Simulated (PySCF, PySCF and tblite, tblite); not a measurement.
# C₂H₃F₃: conformers and averaged spectra, part 2 of 3

PySCF and tblite. Atoms count from 0.

### 12 Shieldings, conformer 2: PBE0/pcSseg-1 in cyclohexane

The job: settings as JSON, then the geometry in Å.

```
{"job": {"xc": "PBE0", "basis": "pcSseg-1", "solvent": "cyclohexane", "kind": "nmr", "pop": false}, "charge": 0, "multiplicity": 1}
F     -1.091393     0.941711    -0.987108
C     -0.770234     0.002666    -0.057642
C      0.724949    -0.078463     0.123017
F      1.213113     1.112802     0.521890
F      1.323446    -0.408122    -1.038924
H     -1.231100     0.263008     0.910425
H     -1.144965    -0.984066    -0.378927
H      0.985241    -0.840123     0.882703
```

The program printed:

```text
coarse grid: 7296 points
cycle   1  E = -376.9931236963  dE =  6.044e-01  |g| = 7.527e-01  |ddm| = 2.252e+00
cycle   2  E = -376.9003286613  dE =  9.280e-02  |g| = 1.106e+00  |ddm| = 8.955e-01
cycle   3  E = -377.0821402058  dE = -1.818e-01  |g| = 3.851e-02  |ddm| = 5.509e-01
cycle   4  E = -377.0823526239  dE = -2.124e-04  |g| = 1.629e-02  |ddm| = 2.732e-02
cycle   5  E = -377.0823996207  dE = -4.700e-05  |g| = 5.978e-03  |ddm| = 1.168e-02
cycle   6  E = -377.0824054597  dE = -5.839e-06  |g| = 1.220e-03  |ddm| = 3.053e-03
final grid: 73344 points
cycle   7  E = -377.1298409905  dE = -2.877e-05  |g| = 6.072e-03  |ddm| = 1.449e-02
cycle   8  E = -377.1298361333  dE =  4.857e-06  |g| = 8.423e-03  |ddm| = 7.858e-03
cycle   9  E = -377.1298482949  dE = -1.216e-05  |g| = 6.837e-04  |ddm| = 4.123e-03
cycle  10  E = -377.1298483749  dE = -7.999e-08  |g| = 1.377e-04  |ddm| = 5.693e-04
cycle  11  E = -377.1298483779  dE = -2.962e-09  |g| = 1.757e-05  |ddm| = 8.549e-05
cycle  12  E = -377.1298483779  dE = -4.127e-11  |g| = 7.724e-06  |ddm| = 1.546e-05
converged SCF energy = -377.1298483779

GIAO shielding tensors (ppm)
atom      isotropic    diamagn.    paramagn.     s11        s22        s33       span
  0 F      448.267     470.760     -22.494    415.252    454.486    475.062     59.810
  1 C      101.431     243.593    -142.162     79.997     82.057    142.238     62.241
  2 C       67.490     238.757    -171.267     47.762     69.235     85.474     37.712
  3 F      326.402     471.907    -145.505    214.136    333.849    431.221    217.085
  4 F      326.288     471.890    -145.602    214.097    334.096    430.672    216.575
  5 H       26.664      27.747      -1.083     23.482     25.805     30.704      7.221
  6 H       26.661      27.740      -1.079     23.485     25.804     30.695      7.210
  7 H       25.533      27.507      -1.974     22.459     24.927     29.214      6.756
```

It took 6.5 s on 1 thread of Arm Neoverse N1, shared host; peak memory 0.48 GiB.

Key values: HOMO -9.52 eV, LUMO 1.55 eV; dipole 3.41 D.

### 13 Single-point energy, conformer 2: PBE0/def2-TZVP in cyclohexane

The job, as its differences from that of step 12:

```diff
@@ -1,2 +1,2 @@
-{"job": {"xc": "PBE0", "basis": "pcSseg-1", "solvent": "cyclohexane", "kind": "nmr", "pop": false}, "charge": 0, "multiplicity": 1}
+{"job": {"xc": "PBE0", "basis": "def2-TZVP", "solvent": "cyclohexane", "kind": "sp"}, "charge": 0, "multiplicity": 1}
 F     -1.091393     0.941711    -0.987108
```

The program printed:

```text
coarse grid: 7296 points
cycle   1  E = -377.2288039512  dE =  6.091e-01  |g| = 7.696e-01  |ddm| = 2.046e+00
cycle   2  E = -377.1186938492  dE =  1.101e-01  |g| = 1.172e+00  |ddm| = 9.097e-01
cycle   3  E = -377.3197654408  dE = -2.011e-01  |g| = 4.339e-02  |ddm| = 5.459e-01
cycle   4  E = -377.3199966374  dE = -2.312e-04  |g| = 2.158e-02  |ddm| = 3.042e-02
cycle   5  E = -377.3200696733  dE = -7.304e-05  |g| = 7.536e-03  |ddm| = 1.322e-02
cycle   6  E = -377.3200777475  dE = -8.074e-06  |g| = 1.401e-03  |ddm| = 3.867e-03
final grid: 73344 points
cycle   7  E = -377.3258302771  dE = -6.553e-05  |g| = 5.205e-03  |ddm| = 2.914e-02
cycle   8  E = -377.3258280462  dE =  2.231e-06  |g| = 6.523e-03  |ddm| = 6.430e-03
cycle   9  E = -377.3258356723  dE = -7.626e-06  |g| = 9.013e-04  |ddm| = 3.328e-03
cycle  10  E = -377.3258357803  dE = -1.080e-07  |g| = 2.353e-04  |ddm| = 7.169e-04
cycle  11  E = -377.3258357890  dE = -8.644e-09  |g| = 2.543e-05  |ddm| = 1.682e-04
cycle  12  E = -377.3258357891  dE = -7.890e-11  |g| = 1.010e-05  |ddm| = 2.393e-05
converged SCF energy = -377.3258357891
```

Wall time 6.7 s (1 thread of Arm Neoverse N1, shared host); peak memory 0.68 GiB.

Key values: HOMO -9.57 eV, LUMO 1.40 eV; dipole 3.29 D.

### 14 Averages: properties at PBE0/pcSseg-1 in cyclohexane

The job: settings as JSON, then the geometry in Å.

```
{"job": {"study": "conf", "smiles": "FCC(F)F", "search": {"seed": 3897, "n_embed": 90, "ff_keep": 14, "window": 4.0, "nmax": 5, "temps": [220, 260, 298.15, 340, 380], "t_ref": 298.15, "order": 0.001, "geom": true}, "level": {"nmr": {"xc": "PBE0", "basis": "pcSseg-1", "solvent": "cyclohexane"}, "sp": {"xc": "PBE0", "basis": "def2-TZVP", "solvent": "cyclohexane"}}, "kind": "conf"}, "charge": 0, "multiplicity": 1}
F     -1.247876    -0.868196     0.906060
C     -0.770814     0.000635    -0.028842
C      0.736055     0.050158     0.048669
F      1.173353     0.988723    -0.818011
F      1.259210    -1.137873    -0.310051
H     -1.061202    -0.331979    -1.039356
H     -1.175911     1.009959     0.153682
H      1.096243     0.297987     1.063282
```

The program printed:

```text
conformer  sym    E(xTB)   E(DFT)   G(298.15 K)  weight  dipole/D
    1     C1      0.000    0.000    0.000   0.8842    1.638
    2     Cs      2.701    0.773    1.205   0.1158    3.287

mean shielding (ppm) by class
class atoms           220 K      260 K   298.15 K      340 K      380 K
  0 F  0            441.455     441.62    441.762    441.902    442.019
  1 C  1            101.544    101.541    101.539    101.537    101.535
  2 C  2             67.935     67.924     67.915     67.906     67.898
  3 F  3,4          324.033    324.089    324.137    324.185    324.225
  4 H  5,6           26.775     26.772      26.77     26.767     26.765
  5 H  7             25.264     25.271     25.276     25.282     25.286
```

Against the first level, at 298 K (shifts, ppm; largest changes first):

```
 atoms  PBE0/pcSseg-1  PBE0/pcSseg-1 in cyclohexane  change
    F0         -260.9                        -263.2    -2.3
F3, F4         -144.1                        -145.6    -1.4
    C2          116.2                         116.9    +0.7
    C1           82.8                          83.3    +0.5
H5, H6           4.36                          4.49   +0.12
    H7           5.88                          5.98   +0.10
```

Weights: from PBE0/def2-TZVP energies 1: 93 %, 2: 7 %; from PBE0/def2-TZVP in cyclohexane energies 1: 88 %, 2: 12 % (with a dispersion term where the level has one and the same thermal terms, so they don't follow from the SCF energies alone).

### 15 Shieldings, conformer 1: PBE0/pcSseg-1 in chloroform

The job: settings as JSON, then the geometry in Å.

```
{"job": {"xc": "PBE0", "basis": "pcSseg-1", "solvent": "chloroform", "kind": "nmr", "pop": false}, "charge": 0, "multiplicity": 1}
F     -1.247876    -0.868196     0.906060
C     -0.770814     0.000635    -0.028842
C      0.736055     0.050158     0.048669
F      1.173353     0.988723    -0.818011
F      1.259210    -1.137873    -0.310051
H     -1.061202    -0.331979    -1.039356
H     -1.175911     1.009959     0.153682
H      1.096243     0.297987     1.063282
```

The program printed:

```text
coarse grid: 7296 points
cycle   1  E = -377.0011619544  dE =  5.914e-01  |g| = 7.368e-01  |ddm| = 2.258e+00
cycle   2  E = -376.9196629672  dE =  8.150e-02  |g| = 1.058e+00  |ddm| = 8.264e-01
cycle   3  E = -377.0852403896  dE = -1.656e-01  |g| = 3.685e-02  |ddm| = 5.084e-01
cycle   4  E = -377.0854362534  dE = -1.959e-04  |g| = 1.469e-02  |ddm| = 2.615e-02
cycle   5  E = -377.0854745685  dE = -3.832e-05  |g| = 5.419e-03  |ddm| = 1.106e-02
cycle   6  E = -377.0854793280  dE = -4.760e-06  |g| = 1.370e-03  |ddm| = 2.979e-03
final grid: 73344 points
cycle   7  E = -377.1340476195  dE = -3.137e-05  |g| = 6.684e-03  |ddm| = 1.390e-02
cycle   8  E = -377.1340416288  dE =  5.991e-06  |g| = 9.333e-03  |ddm| = 8.391e-03
cycle   9  E = -377.1340562095  dE = -1.458e-05  |g| = 6.587e-04  |ddm| = 4.480e-03
cycle  10  E = -377.1340562856  dE = -7.611e-08  |g| = 1.432e-04  |ddm| = 5.396e-04
cycle  11  E = -377.1340562888  dE = -3.184e-09  |g| = 3.090e-05  |ddm| = 9.006e-05
cycle  12  E = -377.1340562889  dE = -1.043e-10  |g| = 1.578e-05  |ddm| = 2.286e-05
converged SCF energy = -377.1340562889

GIAO shielding tensors (ppm)
atom      isotropic    diamagn.    paramagn.     s11        s22        s33       span
  0 F      443.300     471.078     -27.778    408.989    445.205    475.705     66.716
  1 C      101.434     244.259    -142.826     76.002     80.158    148.142     72.140
  2 C       67.719     240.233    -172.513     52.564     69.544     81.050     28.487
  3 F      332.213     472.233    -140.021    231.892    340.552    424.193    192.301
  4 F      319.436     472.679    -153.243    230.822    343.678    383.807    152.985
  5 H       26.690      27.622      -0.932     23.580     26.667     29.825      6.245
  6 H       26.681      27.902      -1.221     22.966     27.124     29.952      6.986
  7 H       25.144      27.218      -2.074     22.817     24.166     28.448      5.631
```

Wall time 6.5 s (1 thread of Arm Neoverse N1, shared host); peak memory 0.47 GiB.

Key values: HOMO -9.46 eV, LUMO 2.04 eV; dipole 1.79 D.

### 16 Single-point energy, conformer 1: PBE0/def2-TZVP in chloroform

The job, as its differences from that of step 15:

```diff
@@ -1,2 +1,2 @@
-{"job": {"xc": "PBE0", "basis": "pcSseg-1", "solvent": "chloroform", "kind": "nmr", "pop": false}, "charge": 0, "multiplicity": 1}
+{"job": {"xc": "PBE0", "basis": "def2-TZVP", "solvent": "chloroform", "kind": "sp"}, "charge": 0, "multiplicity": 1}
 F     -1.247876    -0.868196     0.906060
```

The program printed:

```text
coarse grid: 7296 points
cycle   1  E = -377.2356354545  dE =  5.969e-01  |g| = 7.543e-01  |ddm| = 2.036e+00
cycle   2  E = -377.1390286151  dE =  9.661e-02  |g| = 1.121e+00  |ddm| = 8.286e-01
cycle   3  E = -377.3217131668  dE = -1.827e-01  |g| = 4.049e-02  |ddm| = 4.990e-01
cycle   4  E = -377.3219217693  dE = -2.086e-04  |g| = 1.861e-02  |ddm| = 2.808e-02
cycle   5  E = -377.3219769013  dE = -5.513e-05  |g| = 7.080e-03  |ddm| = 1.200e-02
cycle   6  E = -377.3219841275  dE = -7.226e-06  |g| = 1.576e-03  |ddm| = 3.561e-03
final grid: 73344 points
cycle   7  E = -377.3291354451  dE = -6.701e-05  |g| = 5.933e-03  |ddm| = 2.735e-02
cycle   8  E = -377.3291317909  dE =  3.654e-06  |g| = 7.782e-03  |ddm| = 7.051e-03
cycle   9  E = -377.3291420817  dE = -1.029e-05  |g| = 8.782e-04  |ddm| = 3.782e-03
cycle  10  E = -377.3291421890  dE = -1.073e-07  |g| = 2.210e-04  |ddm| = 6.970e-04
cycle  11  E = -377.3291421969  dE = -7.941e-09  |g| = 3.617e-05  |ddm| = 1.579e-04
cycle  12  E = -377.3291421971  dE = -1.023e-10  |g| = 2.418e-05  |ddm| = 2.861e-05
converged SCF energy = -377.3291421971
```

Run time: 6.7 s. Hardware: 1 thread of Arm Neoverse N1, shared host; peak memory 0.68 GiB.

This run: HOMO -9.50 eV, LUMO 1.66 eV; dipole 1.76 D.

### 17 Shieldings, conformer 2: PBE0/pcSseg-1 in chloroform

The job: settings as JSON, then the geometry in Å.

```
{"job": {"xc": "PBE0", "basis": "pcSseg-1", "solvent": "chloroform", "kind": "nmr", "pop": false}, "charge": 0, "multiplicity": 1}
F     -1.091393     0.941711    -0.987108
C     -0.770234     0.002666    -0.057642
C      0.724949    -0.078463     0.123017
F      1.213113     1.112802     0.521890
F      1.323446    -0.408122    -1.038924
H     -1.231100     0.263008     0.910425
H     -1.144965    -0.984066    -0.378927
H      0.985241    -0.840123     0.882703
```

The program printed:

```text
coarse grid: 7296 points
cycle   1  E = -376.9984281652  dE =  5.992e-01  |g| = 7.461e-01  |ddm| = 2.252e+00
cycle   2  E = -376.9121825750  dE =  8.625e-02  |g| = 1.081e+00  |ddm| = 8.538e-01
cycle   3  E = -377.0850401194  dE = -1.729e-01  |g| = 3.748e-02  |ddm| = 5.264e-01
cycle   4  E = -377.0852451817  dE = -2.051e-04  |g| = 1.497e-02  |ddm| = 2.621e-02
cycle   5  E = -377.0852849888  dE = -3.981e-05  |g| = 5.615e-03  |ddm| = 1.100e-02
cycle   6  E = -377.0852903632  dE = -5.374e-06  |g| = 1.124e-03  |ddm| = 2.885e-03
final grid: 73344 points
cycle   7  E = -377.1327203845  dE = -2.875e-05  |g| = 6.137e-03  |ddm| = 1.450e-02
cycle   8  E = -377.1327156631  dE =  4.721e-06  |g| = 8.434e-03  |ddm| = 7.877e-03
cycle   9  E = -377.1327278769  dE = -1.221e-05  |g| = 6.890e-04  |ddm| = 4.108e-03
cycle  10  E = -377.1327279574  dE = -8.047e-08  |g| = 1.315e-04  |ddm| = 5.485e-04
cycle  11  E = -377.1327279601  dE = -2.684e-09  |g| = 1.782e-05  |ddm| = 8.106e-05
cycle  12  E = -377.1327279601  dE = -4.445e-11  |g| = 7.646e-06  |ddm| = 1.569e-05
converged SCF energy = -377.1327279601

GIAO shielding tensors (ppm)
atom      isotropic    diamagn.    paramagn.     s11        s22        s33       span
  0 F      451.441     471.144     -19.703    417.279    458.063    478.980     61.701
  1 C      101.191     243.709    -142.518     79.709     81.378    142.486     62.777
  2 C       67.150     238.959    -171.809     47.743     68.767     84.940     37.197
  3 F      329.118     472.195    -143.078    216.354    336.017    434.983    218.629
  4 F      329.006     472.178    -143.172    216.313    336.258    434.446    218.133
  5 H       26.538      27.620      -1.082     23.339     25.670     30.605      7.266
  6 H       26.537      27.614      -1.078     23.343     25.670     30.598      7.255
  7 H       25.409      27.338      -1.929     22.335     24.768     29.124      6.790
```

Wall time 6.5 s (1 thread of Arm Neoverse N1, shared host); peak memory 0.48 GiB.

In short: HOMO -9.46 eV, LUMO 1.73 eV; dipole 3.63 D.

### 18 Single-point energy, conformer 2: PBE0/def2-TZVP in chloroform

The job, as its differences from that of step 17:

```diff
@@ -1,2 +1,2 @@
-{"job": {"xc": "PBE0", "basis": "pcSseg-1", "solvent": "chloroform", "kind": "nmr", "pop": false}, "charge": 0, "multiplicity": 1}
+{"job": {"xc": "PBE0", "basis": "def2-TZVP", "solvent": "chloroform", "kind": "sp"}, "charge": 0, "multiplicity": 1}
 F     -1.091393     0.941711    -0.987108
```

The program printed:

```text
coarse grid: 7296 points
cycle   1  E = -377.2338119116  dE =  6.041e-01  |g| = 7.635e-01  |ddm| = 2.046e+00
cycle   2  E = -377.1312396749  dE =  1.026e-01  |g| = 1.146e+00  |ddm| = 8.524e-01
cycle   3  E = -377.3224893674  dE = -1.912e-01  |g| = 4.184e-02  |ddm| = 5.139e-01
cycle   4  E = -377.3227100690  dE = -2.207e-04  |g| = 1.989e-02  |ddm| = 2.916e-02
cycle   5  E = -377.3227723189  dE = -6.225e-05  |g| = 7.187e-03  |ddm| = 1.224e-02
cycle   6  E = -377.3227797983  dE = -7.479e-06  |g| = 1.334e-03  |ddm| = 3.595e-03
final grid: 73344 points
cycle   7  E = -377.3285245764  dE = -6.552e-05  |g| = 5.285e-03  |ddm| = 2.911e-02
cycle   8  E = -377.3285223851  dE =  2.191e-06  |g| = 6.585e-03  |ddm| = 6.423e-03
cycle   9  E = -377.3285301533  dE = -7.768e-06  |g| = 9.024e-04  |ddm| = 3.316e-03
cycle  10  E = -377.3285302614  dE = -1.080e-07  |g| = 2.261e-04  |ddm| = 6.864e-04
cycle  11  E = -377.3285302693  dE = -7.929e-09  |g| = 2.457e-05  |ddm| = 1.552e-04
cycle  12  E = -377.3285302694  dE = -7.367e-11  |g| = 9.926e-06  |ddm| = 2.233e-05
converged SCF energy = -377.3285302694
```

Run time: 6.7 s. Hardware: 1 thread of Arm Neoverse N1, shared host; peak memory 0.68 GiB.

In short: HOMO -9.51 eV, LUMO 1.52 eV; dipole 3.54 D.

### 19 Boltzmann average: properties at PBE0/pcSseg-1 in chloroform

The job: settings as JSON, then the geometry in Å.

```
{"job": {"study": "conf", "smiles": "FCC(F)F", "search": {"seed": 3897, "n_embed": 90, "ff_keep": 14, "window": 4.0, "nmax": 5, "temps": [220, 260, 298.15, 340, 380], "t_ref": 298.15, "order": 0.001, "geom": true}, "level": {"nmr": {"xc": "PBE0", "basis": "pcSseg-1", "solvent": "chloroform"}, "sp": {"xc": "PBE0", "basis": "def2-TZVP", "solvent": "chloroform"}}, "kind": "conf"}, "charge": 0, "multiplicity": 1}
F     -1.247876    -0.868196     0.906060
C     -0.770814     0.000635    -0.028842
C      0.736055     0.050158     0.048669
F      1.173353     0.988723    -0.818011
F      1.259210    -1.137873    -0.310051
H     -1.061202    -0.331979    -1.039356
H     -1.175911     1.009959     0.153682
H      1.096243     0.297987     1.063282
```

The program printed:

```text
conformer  sym    E(xTB)   E(DFT)   G(298.15 K)  weight  dipole/D
    1     C1      0.000    0.000    0.000   0.7969    1.758
    2     Cs      2.701    0.379    0.810   0.2031    3.537

mean shielding (ppm) by class
class atoms           220 K      260 K   298.15 K      340 K      380 K
  0 F  0            444.639    444.816    444.953    445.076    445.175
  1 C  1            101.394    101.389    101.384    101.381    101.378
  2 C  2             67.626     67.613     67.604     67.595     67.588
  3 F  3,4          326.357    326.427    326.482    326.531     326.57
  4 H  5,6           26.661     26.658     26.656     26.653     26.652
  5 H  7             25.187     25.193     25.197     25.201     25.205
```

Against the first level, at 298 K (shifts, ppm; largest changes first):

```
 atoms  PBE0/pcSseg-1  PBE0/pcSseg-1 in chloroform  change
    F0         -260.9                       -265.3    -4.4
F3, F4         -144.1                       -146.9    -2.7
    C2          116.2                        117.6    +1.4
    C1           82.8                         83.8    +1.0
H5, H6           4.36                         4.59   +0.23
    H7           5.88                         6.05   +0.17
```

Weights: from PBE0/def2-TZVP energies 1: 93 %, 2: 7 %; from PBE0/def2-TZVP in chloroform energies 1: 80 %, 2: 20 % (with a dispersion term where the level has one and the same thermal terms, so they don't follow from the SCF energies alone).

### 20 Shieldings, conformer 1: PBE0/pcSseg-1 in acetone

The job: settings as JSON, then the geometry in Å.

```
{"job": {"xc": "PBE0", "basis": "pcSseg-1", "solvent": "acetone", "kind": "nmr", "pop": false}, "charge": 0, "multiplicity": 1}
F     -1.247876    -0.868196     0.906060
C     -0.770814     0.000635    -0.028842
C      0.736055     0.050158     0.048669
F      1.173353     0.988723    -0.818011
F      1.259210    -1.137873    -0.310051
H     -1.061202    -0.331979    -1.039356
H     -1.175911     1.009959     0.153682
H      1.096243     0.297987     1.063282
```

The program printed:

```text
coarse grid: 7296 points
cycle   1  E = -377.0037645654  dE =  5.888e-01  |g| = 7.335e-01  |ddm| = 2.258e+00
cycle   2  E = -376.9251440277  dE =  7.862e-02  |g| = 1.046e+00  |ddm| = 8.105e-01
cycle   3  E = -377.0868267868  dE = -1.617e-01  |g| = 3.621e-02  |ddm| = 4.987e-01
cycle   4  E = -377.0870170796  dE = -1.903e-04  |g| = 1.390e-02  |ddm| = 2.533e-02
cycle   5  E = -377.0870517846  dE = -3.471e-05  |g| = 5.080e-03  |ddm| = 1.062e-02
cycle   6  E = -377.0870561932  dE = -4.409e-06  |g| = 1.252e-03  |ddm| = 2.813e-03
final grid: 73344 points
cycle   7  E = -377.1356209194  dE = -3.138e-05  |g| = 6.715e-03  |ddm| = 1.393e-02
cycle   8  E = -377.1356150741  dE =  5.845e-06  |g| = 9.314e-03  |ddm| = 8.387e-03
cycle   9  E = -377.1356296329  dE = -1.456e-05  |g| = 6.657e-04  |ddm| = 4.455e-03
cycle  10  E = -377.1356297104  dE = -7.750e-08  |g| = 1.396e-04  |ddm| = 5.350e-04
cycle  11  E = -377.1356297134  dE = -3.027e-09  |g| = 2.766e-05  |ddm| = 8.632e-05
cycle  12  E = -377.1356297135  dE = -8.276e-11  |g| = 1.482e-05  |ddm| = 2.109e-05
converged SCF energy = -377.1356297135

GIAO shielding tensors (ppm)
atom      isotropic    diamagn.    paramagn.     s11        s22        s33       span
  0 F      444.977     471.270     -26.294    410.308    446.782    477.840     67.532
  1 C      101.325     244.308    -142.983     75.883     79.787    148.305     72.422
  2 C       67.523     240.313    -172.790     52.715     69.099     80.753     28.038
  3 F      333.254     472.338    -139.084    232.553    341.197    426.013    193.461
  4 F      321.188     472.877    -151.690    232.790    345.055    385.719    152.929
  5 H       26.642      27.576      -0.934     23.515     26.623     29.788      6.274
  6 H       26.590      27.801      -1.211     22.875     27.019     29.877      7.003
  7 H       25.071      27.129      -2.058     22.754     24.073     28.385      5.632
```

It took 6.5 s on 1 thread of Arm Neoverse N1, shared host; peak memory 0.47 GiB.

This run: HOMO -9.42 eV, LUMO 2.11 eV; dipole 1.87 D.

### 21 Single-point energy, conformer 1: PBE0/def2-TZVP in acetone

The job, as its differences from that of step 20:

```diff
@@ -1,2 +1,2 @@
-{"job": {"xc": "PBE0", "basis": "pcSseg-1", "solvent": "acetone", "kind": "nmr", "pop": false}, "charge": 0, "multiplicity": 1}
+{"job": {"xc": "PBE0", "basis": "def2-TZVP", "solvent": "acetone", "kind": "sp"}, "charge": 0, "multiplicity": 1}
 F     -1.247876    -0.868196     0.906060
```

The program printed:

```text
coarse grid: 7296 points
cycle   1  E = -377.2380995647  dE =  5.944e-01  |g| = 7.514e-01  |ddm| = 2.035e+00
cycle   2  E = -377.1446743022  dE =  9.343e-02  |g| = 1.109e+00  |ddm| = 8.088e-01
cycle   3  E = -377.3232383227  dE = -1.786e-01  |g| = 3.974e-02  |ddm| = 4.875e-01
cycle   4  E = -377.3234411476  dE = -2.028e-04  |g| = 1.768e-02  |ddm| = 2.730e-02
cycle   5  E = -377.3234911924  dE = -5.004e-05  |g| = 6.760e-03  |ddm| = 1.141e-02
cycle   6  E = -377.3234979214  dE = -6.729e-06  |g| = 1.506e-03  |ddm| = 3.356e-03
final grid: 73344 points
cycle   7  E = -377.3306430732  dE = -6.699e-05  |g| = 5.990e-03  |ddm| = 2.736e-02
cycle   8  E = -377.3306394711  dE =  3.602e-06  |g| = 7.815e-03  |ddm| = 7.070e-03
cycle   9  E = -377.3306498560  dE = -1.038e-05  |g| = 8.806e-04  |ddm| = 3.764e-03
cycle  10  E = -377.3306499640  dE = -1.080e-07  |g| = 2.160e-04  |ddm| = 6.877e-04
cycle  11  E = -377.3306499715  dE = -7.576e-09  |g| = 3.304e-05  |ddm| = 1.516e-04
cycle  12  E = -377.3306499716  dE = -8.026e-11  |g| = 2.256e-05  |ddm| = 2.632e-05
converged SCF energy = -377.3306499716
```

Wall time 6.8 s (1 thread of Arm Neoverse N1, shared host); peak memory 0.68 GiB.

This run: HOMO -9.45 eV, LUMO 1.71 eV; dipole 1.85 D.

(Part 2 of 3 ends here.)
